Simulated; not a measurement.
A structure relaxed at PBE0-D4/def2-TZVP, charge 0, multiplicity 1:

Cartesian coordinates in Å:
```
F -2.332 -0.274 0.598
C -1.110 -0.860 0.303
C 0.009 0.092 0.541
C 0.336 1.114 -0.502
C 1.251 -0.049 -0.287
H -1.021 -1.753 0.930
H -1.136 -1.168 -0.748
H 0.143 0.387 1.577
H -0.272 1.124 -1.398
H 0.661 2.091 -0.169
H 1.270 -0.827 -1.042
H 2.204 0.124 0.197
```

Problem. Give its formula and SMILES.

Solution. C4H7F, `FCC1CC1`.

Problem. Summarise the bond lengths by kind.

Solution. 1 × C–F 1.387 Å; 4 × C–C 1.488 to 1.500 Å; 7 × C–H 1.082 to 1.096 Å.

Program: an electronic-structure code.

Wall-clock time of a run on this molecule: PBE0-D4/def2-TZVP vibrational analysis, 2.2 min. It ran on 4 threads (processor not recorded). Development build of the program.
